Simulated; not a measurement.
One change: `COCSC` becomes `COCF`.

PBE0-D4/def2-TZVP geometries, multiplicity 1. Each molecule was computed in one conformer, which needn't be the lowest.

| property | `COCSC` |
| --- | --- |
| size of the dipole moment (B3LYP/def2-TZVPP) / D | 0.43 |
| HOMO energy (PBE0/def2-TZVPP) / eV | -6.56 |
| size of the dipole moment (PBE/def2-TZVPP) / D | 0.52 |
| HOMO–LUMO gap (B3LYP/def2-TZVPP) / eV | 7.02 |
| HOMO energy (ωB97M-V/def2-TZVPP) / eV | -8.80 |
| ideal-gas entropy at 298 K and 1 bar (rigid rotor, harmonic PBE0-D4/def2-TZVP) / J/(mol·K) | 346 |

(1) Give the same properties after the change, and the shifts. (An estimate is asked.)

Results:

(1) The calculation gave: 
```csv
property,`COCF`,shift
size of the dipole moment (B3LYP/def2-TZVPP) / D,1.70,1.27
HOMO energy (PBE0/def2-TZVPP) / eV,-8.44,-1.88
size of the dipole moment (PBE/def2-TZVPP) / D,1.58,1.06
HOMO–LUMO gap (B3LYP/def2-TZVPP) / eV,9.40,2.38
HOMO energy (ωB97M-V/def2-TZVPP) / eV,-10.87,-2.07
"ideal-gas entropy at 298 K and 1 bar (rigid rotor, harmonic PBE0-D4/def2-TZVP) / J/(mol·K)",291,-55
```

With PBE0 the HOMO falls by 1.88 eV and the LUMO rises by 0.58 eV, so the gap widens by about 2.46 eV. PBE moves the HOMO by -1.47 eV and ωB97M-V by -2.07 eV. The zero-point energy changes by -94.7 kJ/mol with -12 modes. Dipoles are sizes alone; their direction can turn.

B3LYP here is the variant with VWN-RPA as its local correlation; programs differ in this.

Positive LUMOs are unbound, so they and the gaps depend on the basis.

Wall times of runs on species here (9 to 13 atoms): PBE0-D4/def2-TZVPP single point (2 runs), 1.4 to 3.5 s each; B97M-V/def2-TZVPP single point (2 runs), 4.5 to 10 s each; wB97M-V/def2-TZVPP single point (2 runs), 5.5 to 14 s each; PBE0-D4/def2-TZVP relaxation (2 runs), 11 to 35 s each; PBE0-D4/def2-TZVP vibrational analysis (2 runs), 52 s to 3.2 min each. They ran on 4 threads of Arm Neoverse V1. The hosts were shared, and the program was a development build.
